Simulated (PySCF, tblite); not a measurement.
# CH2O2: protonation, NMR shifts, part 4 of 4

tblite 0.8.0 and PySCF 2.14.0. Atoms count from 0. The steps go on from the part before.

### Step 30. Single point (CH₃O₂+, OC=[OH+]): wB97M-D3(BJ)/def2-TZVP

Geometry: PBE0-D3(BJ)/def2-SVP.

What the job is given:

```
{"job": {"kind": "sp", "xc": "wB97M", "basis": "def2-TZVP", "d3": "d3bj", "grid": 3}, "charge": 1, "multiplicity": 1}
O     -0.167860    -0.091732     0.919983
C     -0.406762     0.401524    -0.220007
O      0.510876     0.924212    -0.900664
H     -1.410659     0.402076    -0.674721
H      1.397546     0.913893    -0.478499
H     -0.940703    -0.476674     1.378013
```

Standard output:

```text
coarse grid: 22960 points
cycle   1  E = -190.0689323572  dE =  9.757e-01  |g| = 7.399e-01  |ddm| = 1.700e+00
cycle   2  E = -190.0866062698  dE = -1.767e-02  |g| = 7.715e-01  |ddm| = 6.844e-01
cycle   3  E = -190.1826141261  dE = -9.601e-02  |g| = 5.827e-02  |ddm| = 3.095e-01
cycle   4  E = -190.1831764624  dE = -5.623e-04  |g| = 1.877e-02  |ddm| = 4.018e-02
cycle   5  E = -190.1832433528  dE = -6.689e-05  |g| = 6.298e-03  |ddm| = 1.392e-02
cycle   6  E = -190.1832502646  dE = -6.912e-06  |g| = 2.965e-03  |ddm| = 4.411e-03
final grid: 71712 points
cycle   7  E = -190.1832336567  dE =  4.444e-07  |g| = 3.629e-03  |ddm| = 2.783e-03
cycle   8  E = -190.1832324168  dE =  1.240e-06  |g| = 4.612e-03  |ddm| = 3.228e-03
cycle   9  E = -190.1832357628  dE = -3.346e-06  |g| = 6.603e-05  |ddm| = 1.798e-03
cycle  10  E = -190.1832357648  dE = -1.981e-09  |g| = 3.315e-05  |ddm| = 8.990e-05
converged SCF energy = -190.1832357648
```

Wall time 3.8 s (1 thread of Arm Neoverse V1, shared host); peak memory 0.5 GiB.

### Step 31. Single point (CH₂O₂): wB97M-D3(BJ)/def2-TZVP in methanol

Geometry: PBE0-D3(BJ)/def2-SVP.

What the job is given:

```
{"job": {"kind": "sp", "xc": "wB97M", "basis": "def2-TZVP", "d3": "d3bj", "grid": 3, "solvent": "methanol"}, "charge": 0, "multiplicity": 1}
O     -0.691524     1.141339     0.009501
C     -0.410855    -0.021032    -0.009581
O      0.828073    -0.509771    -0.012286
H     -1.143506    -0.855245    -0.027594
H      1.433291     0.250159     0.004598
```

Standard output:

```text
final grid: 61904 points
cycle   1  E = -189.8995214723  dE = -8.995e-04  |g| = 3.101e-02  |ddm| = 1.045e-01
cycle   2  E = -189.8995201263  dE =  1.346e-06  |g| = 3.597e-02  |ddm| = 3.799e-02
cycle   3  E = -189.8997312770  dE = -2.112e-04  |g| = 3.925e-03  |ddm| = 1.682e-02
cycle   4  E = -189.8997373261  dE = -6.049e-06  |g| = 2.113e-03  |ddm| = 8.042e-03
cycle   5  E = -189.8997383823  dE = -1.056e-06  |g| = 5.310e-04  |ddm| = 2.398e-03
cycle   6  E = -189.8997384636  dE = -8.130e-08  |g| = 1.071e-04  |ddm| = 5.829e-04
cycle   7  E = -189.8997384722  dE = -8.548e-09  |g| = 1.798e-05  |ddm| = 2.704e-04
converged SCF energy = -189.8997384722
```

Run time: 3 s. Hardware: 1 thread of Arm Neoverse V1, shared host; peak memory 0.47 GiB.

### Step 32. Single point (CH3O2+, OC=[OH+]): wB97M-D3(BJ)/def2-TZVP in methanol

Geometry: PBE0-D3(BJ)/def2-SVP.

What the job is given:

```
{"job": {"kind": "sp", "xc": "wB97M", "basis": "def2-TZVP", "d3": "d3bj", "grid": 3, "solvent": "methanol"}, "charge": 1, "multiplicity": 1}
O     -0.167860    -0.091732     0.919983
C     -0.406762     0.401524    -0.220007
O      0.510876     0.924212    -0.900664
H     -1.410659     0.402076    -0.674721
H      1.397546     0.913893    -0.478499
H     -0.940703    -0.476674     1.378013
```

Standard output:

```text
final grid: 71712 points
cycle   1  E = -190.2997980735  dE = -7.327e-04  |g| = 2.068e-02  |ddm| = 8.569e-02
cycle   2  E = -190.2998287496  dE = -3.068e-05  |g| = 2.022e-02  |ddm| = 2.268e-02
cycle   3  E = -190.2998930642  dE = -6.431e-05  |g| = 2.359e-03  |ddm| = 8.497e-03
cycle   4  E = -190.2998949479  dE = -1.884e-06  |g| = 1.054e-03  |ddm| = 3.425e-03
cycle   5  E = -190.2998951891  dE = -2.412e-07  |g| = 4.920e-04  |ddm| = 1.044e-03
cycle   6  E = -190.2998952355  dE = -4.636e-08  |g| = 5.248e-05  |ddm| = 3.076e-04
cycle   7  E = -190.2998952371  dE = -1.634e-09  |g| = 1.516e-05  |ddm| = 1.067e-04
converged SCF energy = -190.2998952371
```

Run time: 3.9 s. Hardware: 1 thread of Arm Neoverse V1, shared host; peak memory 0.52 GiB.

### Step 33. Single point (CH3O2+, O=C[OH2+]): wB97M-D3(BJ)/def2-TZVP

Geometry: PBE0-D3(BJ)/def2-SVP.

What the job is given:

```
{"job": {"kind": "sp", "xc": "wB97M", "basis": "def2-TZVP", "d3": "d3bj", "grid": 3}, "charge": 1, "multiplicity": 1}
O     -0.757538     1.140292     0.152857
C     -0.607888     0.020377    -0.035511
O      0.887144    -0.487967    -0.087387
H     -1.228108    -0.870358    -0.229595
H      1.593134     0.148441     0.154062
H      1.149163    -1.427132    -0.001968
```

Standard output:

```text
coarse grid: 22960 points
cycle   1  E = -189.9847716064  dE =  8.143e-01  |g| = 8.496e-01  |ddm| = 1.711e+00
cycle   2  E = -189.8363401282  dE =  1.484e-01  |g| = 1.346e+00  |ddm| = 9.755e-01
cycle   3  E = -190.1440051827  dE = -3.077e-01  |g| = 1.101e-01  |ddm| = 5.517e-01
cycle   4  E = -190.1455412732  dE = -1.536e-03  |g| = 6.080e-02  |ddm| = 6.806e-02
cycle   5  E = -190.1461719945  dE = -6.307e-04  |g| = 1.027e-02  |ddm| = 2.993e-02
cycle   6  E = -190.1462019033  dE = -2.991e-05  |g| = 2.854e-03  |ddm| = 8.073e-03
cycle   7  E = -190.1462074270  dE = -5.524e-06  |g| = 9.884e-04  |ddm| = 4.040e-03
final grid: 71712 points
cycle   8  E = -190.1461754144  dE = -5.982e-07  |g| = 6.637e-04  |ddm| = 1.406e-03
cycle   9  E = -190.1461755022  dE = -8.783e-08  |g| = 7.853e-04  |ddm| = 6.854e-04
cycle  10  E = -190.1461756043  dE = -1.021e-07  |g| = 1.476e-04  |ddm| = 3.518e-04
cycle  11  E = -190.1461756205  dE = -1.624e-08  |g| = 1.021e-04  |ddm| = 2.194e-04
cycle  12  E = -190.1461756247  dE = -4.180e-09  |g| = 2.580e-05  |ddm| = 1.392e-04
converged SCF energy = -190.1461756247
```

It took 4.2 s on 1 thread of Arm Neoverse V1, shared host; peak memory 0.5 GiB.

### Step 34. Single point (CH3O2+, O=C[OH2+]): wB97M-D3(BJ)/def2-TZVP in methanol

Geometry: PBE0-D3(BJ)/def2-SVP.

What the job is given:

```
{"job": {"kind": "sp", "xc": "wB97M", "basis": "def2-TZVP", "d3": "d3bj", "grid": 3, "solvent": "methanol"}, "charge": 1, "multiplicity": 1}
O     -0.757538     1.140292     0.152857
C     -0.607888     0.020377    -0.035511
O      0.887144    -0.487967    -0.087387
H     -1.228108    -0.870358    -0.229595
H      1.593134     0.148441     0.154062
H      1.149163    -1.427132    -0.001968
```

Standard output:

```text
final grid: 71712 points
cycle   1  E = -190.2679987925  dE = -1.907e-03  |g| = 6.336e-02  |ddm| = 1.342e-01
cycle   2  E = -190.2676411425  dE =  3.577e-04  |g| = 8.174e-02  |ddm| = 6.198e-02
cycle   3  E = -190.2687296388  dE = -1.088e-03  |g| = 5.110e-03  |ddm| = 3.292e-02
cycle   4  E = -190.2687402821  dE = -1.064e-05  |g| = 1.415e-03  |ddm| = 9.469e-03
cycle   5  E = -190.2687407010  dE = -4.189e-07  |g| = 6.525e-04  |ddm| = 1.483e-03
cycle   6  E = -190.2687407763  dE = -7.526e-08  |g| = 7.780e-05  |ddm| = 3.628e-04
cycle   7  E = -190.2687407790  dE = -2.687e-09  |g| = 1.369e-05  |ddm| = 1.518e-04
converged SCF energy = -190.2687407790
```

It took 3.8 s on 1 thread of Arm Neoverse V1, shared host; peak memory 0.52 GiB.

### Step 35. Protonation: wB97M-D3(BJ)/def2-TZVP

This step combines the energies above: geometries from PBE0-D3(BJ)/def2-SVP, zero-point and thermal terms from PBE0-D3(BJ)/def2-SVP.

What the job is given:

```
{"job": {"kind": "pa", "geom": {"xc": "PBE0", "basis": "def2-SVP", "d3": "d3bj", "grid": 1}, "hess": 1, "level": {"xc": "wB97M", "basis": "def2-TZVP", "d3": "d3bj", "grid": 3, "solvents": ["methanol"]}}, "charge": 0, "multiplicity": 1}
O     -0.691524     1.141339     0.009501
C     -0.410855    -0.021032    -0.009581
O      0.828073    -0.509771    -0.012286
H     -1.143506    -0.855245    -0.027594
H      1.433291     0.250159     0.004598
```

Output (the driver's rows laid out field by field):

```text
protonation site by site, wB97M-D3(BJ)/def2-TZVP // PBE0-D3(BJ)/def2-SVP

row 1
  formula                 CH3O2
  charge                  1
  multiplicity            1
  smiles                  OC=[OH+]
  kept                    yes
  pieces                  1
  point_group             Cs
  atom                    0
  element                 O
  electronic              771.09
  enthalpy                743.27
  free_energy             711.55
  solution                methanol 991.07
  share_gas               1.0
  share_solution          methanol 1.0

row 2
  formula                 CH3O2
  charge                  1
  multiplicity            1
  smiles                  O=C[OH2+]
  kept                    yes
  pieces                  1
  point_group             C1
  atom                    2
  element                 O
  electronic              673.79
  enthalpy                653.66
  free_energy             626.87
  solution                methanol 921.9
  share_gas               1.461e-15
  share_solution          methanol 7.62e-13
```

Run time: 22 s. Hardware: 1 thread of Arm Neoverse V1, shared host; peak memory 0.52 GiB.

Energy given off on adding a proton (kJ/mol, gas phase, 298 K for the thermal columns):

```csv
site,product,electronic,enthalpy,free energy
O0,OC=[OH+],771.1,743.3,711.5
O2,O=C[OH2+],673.8,653.7,626.9
```

Free energies in a continuum (kJ/mol, same sign; the bare proton is left unsolvated, so these are no solution acidities or basicities): methanol: O0 991.1, O2 921.9.

### Step 36. Single point (CH2O2): B3LYP-D3(BJ)/def2-TZVP

Geometry: PBE0-D3(BJ)/def2-SVP.

What the job is given:

```
{"job": {"kind": "sp", "xc": "B3LYP", "basis": "def2-TZVP", "d3": "d3bj", "grid": 3}, "charge": 0, "multiplicity": 1}
O     -0.691524     1.141339     0.009501
C     -0.410855    -0.021032    -0.009581
O      0.828073    -0.509771    -0.012286
H     -1.143506    -0.855245    -0.027594
H      1.433291     0.250159     0.004598
```

Standard output:

```text
coarse grid: 4504 points
cycle   1  E = -189.6917111352  dE =  5.426e-01  |g| = 9.546e-01  |ddm| = 1.725e+00
cycle   2  E = -189.2261592808  dE =  4.656e-01  |g| = 1.840e+00  |ddm| = 1.722e+00
cycle   3  E = -189.8327111747  dE = -6.066e-01  |g| = 3.327e-01  |ddm| = 1.363e+00
cycle   4  E = -189.8513763585  dE = -1.867e-02  |g| = 9.493e-02  |ddm| = 2.011e-01
cycle   5  E = -189.8528123482  dE = -1.436e-03  |g| = 1.710e-02  |ddm| = 4.717e-02
cycle   6  E = -189.8528723671  dE = -6.002e-05  |g| = 4.452e-03  |ddm| = 1.228e-02
cycle   7  E = -189.8528763339  dE = -3.967e-06  |g| = 7.913e-04  |ddm| = 3.608e-03
final grid: 61904 points
cycle   8  E = -189.8515074479  dE = -2.330e-05  |g| = 4.409e-03  |ddm| = 2.385e-02
cycle   9  E = -189.8514959136  dE =  1.153e-05  |g| = 9.159e-03  |ddm| = 5.950e-03
cycle  10  E = -189.8515108006  dE = -1.489e-05  |g| = 9.008e-04  |ddm| = 4.633e-03
cycle  11  E = -189.8515109537  dE = -1.531e-07  |g| = 2.125e-04  |ddm| = 6.911e-04
cycle  12  E = -189.8515109605  dE = -6.764e-09  |g| = 1.059e-04  |ddm| = 1.271e-04
cycle  13  E = -189.8515109623  dE = -1.797e-09  |g| = 1.551e-05  |ddm| = 5.781e-05
converged SCF energy = -189.8515109623
```

It took 1.7 s on 1 thread of Arm Neoverse V1, shared host.

### Step 37. Single point (CH₃O₂+, OC=[OH+]): B3LYP-D3(BJ)/def2-TZVP

Geometry: PBE0-D3(BJ)/def2-SVP.

What the job is given:

```
{"job": {"kind": "sp", "xc": "B3LYP", "basis": "def2-TZVP", "d3": "d3bj", "grid": 3}, "charge": 1, "multiplicity": 1}
O     -0.167860    -0.091732     0.919983
C     -0.406762     0.401524    -0.220007
O      0.510876     0.924212    -0.900664
H     -1.410659     0.402076    -0.674721
H      1.397546     0.913893    -0.478499
H     -0.940703    -0.476674     1.378013
```

Standard output:

```text
coarse grid: 5120 points
cycle   1  E = -190.0466973422  dE =  9.162e-01  |g| = 7.702e-01  |ddm| = 1.747e+00
cycle   2  E = -189.8773645127  dE =  1.693e-01  |g| = 1.265e+00  |ddm| = 8.513e-01
cycle   3  E = -190.1492438277  dE = -2.719e-01  |g| = 6.286e-02  |ddm| = 5.384e-01
cycle   4  E = -190.1496577567  dE = -4.139e-04  |g| = 4.316e-02  |ddm| = 4.396e-02
cycle   5  E = -190.1499395886  dE = -2.818e-04  |g| = 1.432e-02  |ddm| = 2.431e-02
cycle   6  E = -190.1499755807  dE = -3.599e-05  |g| = 1.066e-03  |ddm| = 6.835e-03
cycle   7  E = -190.1499757472  dE = -1.665e-07  |g| = 3.738e-04  |ddm| = 7.130e-04
final grid: 71712 points
cycle   8  E = -190.1464520484  dE = -3.157e-05  |g| = 2.904e-03  |ddm| = 1.396e-02
cycle   9  E = -190.1464522543  dE = -2.059e-07  |g| = 2.608e-03  |ddm| = 2.983e-03
cycle  10  E = -190.1464536547  dE = -1.400e-06  |g| = 4.385e-04  |ddm| = 1.578e-03
cycle  11  E = -190.1464536719  dE = -1.720e-08  |g| = 3.091e-04  |ddm| = 3.084e-04
cycle  12  E = -190.1464536879  dE = -1.598e-08  |g| = 4.063e-05  |ddm| = 1.449e-04
cycle  13  E = -190.1464536881  dE = -1.914e-10  |g| = 2.472e-05  |ddm| = 2.618e-05
converged SCF energy = -190.1464536881
```

Wall time 2.1 s (1 thread of Arm Neoverse V1, shared host); peak memory 0.49 GiB.

### Step 38. Single point (CH₃O₂+, O=C[OH2+]): B3LYP-D3(BJ)/def2-TZVP

Geometry: PBE0-D3(BJ)/def2-SVP.

What the job is given:

```
{"job": {"kind": "sp", "xc": "B3LYP", "basis": "def2-TZVP", "d3": "d3bj", "grid": 3}, "charge": 1, "multiplicity": 1}
O     -0.757538     1.140292     0.152857
C     -0.607888     0.020377    -0.035511
O      0.887144    -0.487967    -0.087387
H     -1.228108    -0.870358    -0.229595
H      1.593134     0.148441     0.154062
H      1.149163    -1.427132    -0.001968
```

Standard output:

```text
coarse grid: 5120 points
cycle   1  E = -189.9640761448  dE =  8.106e-01  |g| = 8.756e-01  |ddm| = 1.767e+00
cycle   2  E = -189.2774765613  dE =  6.866e-01  |g| = 2.099e+00  |ddm| = 1.352e+00
cycle   3  E = -190.0970356040  dE = -8.196e-01  |g| = 2.947e-01  |ddm| = 1.029e+00
cycle   4  E = -190.1095037801  dE = -1.247e-02  |g| = 1.124e-01  |ddm| = 1.647e-01
cycle   5  E = -190.1116220174  dE = -2.118e-03  |g| = 8.213e-03  |ddm| = 4.879e-02
cycle   6  E = -190.1116348888  dE = -1.287e-05  |g| = 1.987e-03  |ddm| = 4.923e-03
cycle   7  E = -190.1116356506  dE = -7.619e-07  |g| = 6.112e-04  |ddm| = 1.513e-03
final grid: 71712 points
cycle   8  E = -190.1100781868  dE = -3.420e-05  |g| = 4.379e-03  |ddm| = 1.905e-02
cycle   9  E = -190.1100676395  dE =  1.055e-05  |g| = 8.870e-03  |ddm| = 5.396e-03
cycle  10  E = -190.1100814659  dE = -1.383e-05  |g| = 1.226e-03  |ddm| = 4.072e-03
cycle  11  E = -190.1100817414  dE = -2.755e-07  |g| = 1.780e-04  |ddm| = 7.349e-04
cycle  12  E = -190.1100817471  dE = -5.667e-09  |g| = 4.002e-05  |ddm| = 1.117e-04
converged SCF energy = -190.1100817471
```

Wall time 1.8 s (1 thread of Arm Neoverse V1, shared host); peak memory 0.49 GiB.

### Step 39. Protonation: B3LYP-D3(BJ)/def2-TZVP

This step combines the energies above: geometries from PBE0-D3(BJ)/def2-SVP, zero-point and thermal terms from PBE0-D3(BJ)/def2-SVP.

What the job is given:

```
{"job": {"kind": "pa", "geom": {"xc": "PBE0", "basis": "def2-SVP", "d3": "d3bj", "grid": 1}, "hess": 1, "level": {"xc": "B3LYP", "basis": "def2-TZVP", "d3": "d3bj", "grid": 3}}, "charge": 0, "multiplicity": 1}
O     -0.691524     1.141339     0.009501
C     -0.410855    -0.021032    -0.009581
O      0.828073    -0.509771    -0.012286
H     -1.143506    -0.855245    -0.027594
H      1.433291     0.250159     0.004598
```

Output (the driver's rows laid out field by field):

```text
protonation site by site, B3LYP-D3(BJ)/def2-TZVP // PBE0-D3(BJ)/def2-SVP

row 1
  formula                 CH3O2
  charge                  1
  multiplicity            1
  smiles                  OC=[OH+]
  kept                    yes
  pieces                  1
  point_group             Cs
  atom                    0
  element                 O
  electronic              774.37
  enthalpy                746.55
  free_energy             714.83
  share_gas               1.0

row 2
  formula                 CH3O2
  charge                  1
  multiplicity            1
  smiles                  O=C[OH2+]
  kept                    yes
  pieces                  1
  point_group             C1
  atom                    2
  element                 O
  electronic              678.88
  enthalpy                658.75
  free_energy             631.96
  share_gas               3.033e-15
```

Wall time 5.6 s (1 thread of Arm Neoverse V1, shared host); peak memory 0.49 GiB.

Energy given off on adding a proton (kJ/mol, gas phase, 298 K for the thermal columns):

```csv
site,product,electronic,enthalpy,free energy
O0,OC=[OH+],774.4,746.5,714.8
O2,O=C[OH2+],678.9,658.8,632.0
```

### Step 40. Results

The summary covers parts 1 to 4.

| quantity | value |
| --- | --- |
| strongest single infrared mode (GFN2-xTB) | 1811 cm⁻¹, 510 km/mol |
| zero-point energy (GFN2-xTB) | 20.1 kcal/mol |
| point group | Cs |
| rotational constants (main isotopes) | 77.87, 12.22, 10.56 GHz |
| surface potential, least and greatest | -1.48 V and 2.85 V |
| proton affinity (−ΔH), O0 (wB97X-D3(BJ)/def2-TZVP) | 754.2 kJ/mol |
| proton affinity (−ΔH), O2 (wB97X-D3(BJ)/def2-TZVP) | 660.6 kJ/mol |
| ¹³C shifts against TMS (PBE0/pcSseg-1) | 162.5 ppm |
| ¹H shifts against TMS (PBE0/pcSseg-1) | 7.62, 5.81 ppm |
| ¹⁷O shifts against H2O (PBE0/pcSseg-1) | 449.2, 216.5 ppm |
| proton affinity (−ΔH), O0 (HF/def2-TZVP) | 771.4 kJ/mol |
| proton affinity (−ΔH), O2 (HF/def2-TZVP) | 656.0 kJ/mol |
| proton affinity (−ΔH), O0 (wB97M-D3(BJ)/def2-TZVP) | 743.3 kJ/mol |
| proton affinity (−ΔH), O2 (wB97M-D3(BJ)/def2-TZVP) | 653.7 kJ/mol |
| proton affinity (−ΔH), O0 (B3LYP-D3(BJ)/def2-TZVP) | 746.5 kJ/mol |
| proton affinity (−ΔH), O2 (B3LYP-D3(BJ)/def2-TZVP) | 658.8 kJ/mol |

**Reading.** No mode is imaginary among the 9: a minimum at this level. The strongest single mode, at 1811 cm⁻¹, moves mainly C1 and O0. Unscaled tight-binding wavenumbers are off by several per cent, some by more. Its intensities can rank the bands wrongly. Over 2 steps the energy fell by 0.014 eV; of the close pairs, C1–H3 changed most, 1.100 to 1.110 Å (PBE0/def2-SVP). At wB97X-D3(BJ)/def2-TZVP the proton affinity (−ΔH) runs from 660.6 kJ/mol (O2) to 754.2 kJ/mol (O0). At PBE0/pcSseg-1: The widest tensor belongs to O0: span 623 ppm, with a paramagnetic part of -515 ppm. At HF/def2-TZVP the proton affinity (−ΔH) runs from 656.0 kJ/mol (O2) to 771.4 kJ/mol (O0). At wB97M-D3(BJ)/def2-TZVP the proton affinity (−ΔH) runs from 653.7 kJ/mol (O2) to 743.3 kJ/mol (O0). At B3LYP-D3(BJ)/def2-TZVP the proton affinity (−ΔH) runs from 658.8 kJ/mol (O2) to 746.5 kJ/mol (O0).
